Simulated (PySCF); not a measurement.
Isomers of C3H9N. All species are isolated molecules in the gas phase. One relaxed conformer stands for each flexible species; it need not be the lowest. Strings in code marks are SMILES.

Method: PySCF with PBE-D3(BJ)/def2-TZVP // B3LYP-D3(BJ)/def2-TZVP. Excitations are Tamm–Dancoff values on a coarser integration grid. The basis has no diffuse functions, so Rydberg states are missing or too high.

```
species                                               S1–T1 gap (TDA) (eV)  S1 oscillator strength  LUMO (eV)
----------------------------------------------------  --------------------  ----------------------  ---------
`CN(C)C`                                                                 ?                   0.040       0.39
`CCNC` (C–C–N–C torsion 64°)                                          0.17                   0.008       0.39
`C(N)CC` (C–C–C–N torsion -63°, C–C–N–H torsion 62°)                  0.30                   0.026          ?
`CC(C)N` (C–C–N–H torsion 62°)                                           ?                   0.025       0.22
```

Q: Complete the blanks.

A: 
- `CN(C)C`, S1–T1 gap (TDA) (eV): 0.19
- `C(N)CC` (C–C–C–N torsion -63°, C–C–N–H torsion 62°), LUMO (eV): 0.23
- `CC(C)N` (C–C–N–H torsion 62°), S1–T1 gap (TDA) (eV): 0.23
